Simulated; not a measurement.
The input, for the program:

```yaml
crystal:
  periodic: [false, false, false]
  atoms:
    - {symbol: F, position_ang: [0.000000, 0.000000, 0.000000]}
    - {symbol: P, position_ang: [0.000000, 0.000000, 1.593400]}
basis:
  gaussian: {orbitals: 6-31G}
total_charge: 1
magnetization: {spin_polarized: false, initial_magnetization: 1}
correlation: {method: ccsdt_q_b, electrons: valence}
output: {forces: true}
```

```sh
$ dft run in.yaml --threads 1 --pin off --events-out ev --progress --plain --max-ram 2393MiB
```

Log:

```
393 factors; integrals over basis functions are off by at most 4.0e-8 eV
mean field evaluation 1: about -11958.8186 eV, gradient 6.0e1 eV
mean field evaluation 2: about -11958.9492 eV, gradient 5.9e1 eV
mean field evaluation 4: about -11965.2647 eV, gradient 5.9e0 eV
mean field evaluation 8: about -11965.4572 eV, gradient 4.0e-1 eV
mean field evaluation 16: about -11965.4583 eV, gradient 1.2e-6 eV
mean field evaluation 32: about -11965.4583 eV, gradient 4.1e-5 eV
mean field evaluation 64: about -11965.4583 eV, gradient 7.6e-3 eV
mean field evaluation 96: about -11955.5236 eV, gradient 7.1e1 eV
mean field evaluation 128: about -11959.0036 eV, gradient 2.1e-4 eV
mean field -11965.45833634 eV, -439.7224833817 hartree, gradient 1.2e-6 eV, S^2 0.750000; 2 other end points of the search recorded, 0 dependent functions left out
mean field evaluation 160: about -11958.9252 eV, gradient 4.2e1 eV
mean field evaluation 192: about -11960.1235 eV, gradient 1.0e1 eV
6 core orbitals not correlated: weight in the atoms' cores, before any rotation towards them, 1.000 or more for the frozen orbitals, at most 0.000 for the correlated occupied ones
reference -11965.45833634 eV, -439.7224833817 hartree; 6, 5 occupied and 10, 11 virtual orbitals, 393 factors
second order -4.63652905 eV of doubles, -0.01584338 eV of singles
cycle   1  -4.42256552 eV  change    2.3e-1 eV  update   1.2e-1
cycle   2  -4.72795679 eV  change   -3.1e-1 eV  update   8.4e-2
cycle   3  -4.91051699 eV  change   -1.8e-1 eV  update   3.0e-2
cycle   4  -4.92830927 eV  change   -1.8e-2 eV  update   1.2e-2
cycle   5  -4.91842717 eV  change    9.9e-3 eV  update   6.4e-3
cycle   6  -4.92028057 eV  change   -1.9e-3 eV  update   2.3e-3
cycle   7  -4.92278682 eV  change   -2.5e-3 eV  update   1.0e-3
cycle   8  -4.92232475 eV  change    4.6e-4 eV  update   6.2e-4
cycle   9  -4.92202284 eV  change    3.0e-4 eV  update   3.4e-4
cycle  10  -4.92246057 eV  change   -4.4e-4 eV  update   1.9e-4
cycle  11  -4.92230338 eV  change    1.6e-4 eV  update   8.2e-5
cycle  12  -4.92234246 eV  change   -3.9e-5 eV  update   3.9e-5
cycle  13  -4.92235534 eV  change   -1.3e-5 eV  update   1.9e-5
cycle  14  -4.92234648 eV  change    8.9e-6 eV  update   8.1e-6
cycle  15  -4.92234272 eV  change    3.8e-6 eV  update   4.4e-6
cycle  16  -4.92234460 eV  change   -1.9e-6 eV  update   2.3e-6
cycle  17  -4.92234610 eV  change   -1.5e-6 eV  update   9.9e-7
cycle  18  -4.92234629 eV  change   -1.9e-7 eV  update   5.2e-7
perturbative correction -0.01091413 eV, -0.0004010869 hartree
the calculation of the forces begins
Total energy: -11970.39159677 eV, -439.9037773583 hartree
Atom 0 at     0.000000     0.000000     0.000000 Å, force    -0.000000    -0.000000    -2.854780 eV/Å
Atom 1 at     0.000000     0.000000     1.593400 Å, force    -0.000000     0.000000     2.854780 eV/Å
Dipole moment:     0.000000    -0.000000     0.725718 e Å
```

Forces (eV/Å):
```
F    0.000  0.000 -2.855
P    0.000  0.000  2.855
```

Ran on 1 thread of Arm Neoverse V2, shared host: 10 s wall, 0.21 GiB peak host memory.
